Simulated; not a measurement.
## How the Voigt–Reuss–Hill shear modulus of α-quartz (SiO2) moves with the method

No measured shear modulus is used here, but the LDA and PBE rows are computed at the measured cell.

| level (code) | value (GPa) | cell (Å³/atom) |
|---|---|---|
| LDA | 38.0 | 12.56 |
| PBE | 42.2 | 12.56 |
| PBEsol | 39.7 | 12.84 |
| r²SCAN | 44.2 | 12.62 |
| HSE06 | ___ | 13.07 |

Q: Fill in the missing entries.

A: 
- HSE06, value (GPa): 44.7

Values are at the level's own relaxed cell; LDA at the measured cell; PBE at the measured cell. Cutoffs differ between the levels. The program's density-functional and Hartree–Fock values are scalar-relativistic unless marked +SOC, with PAW data made under PBE.
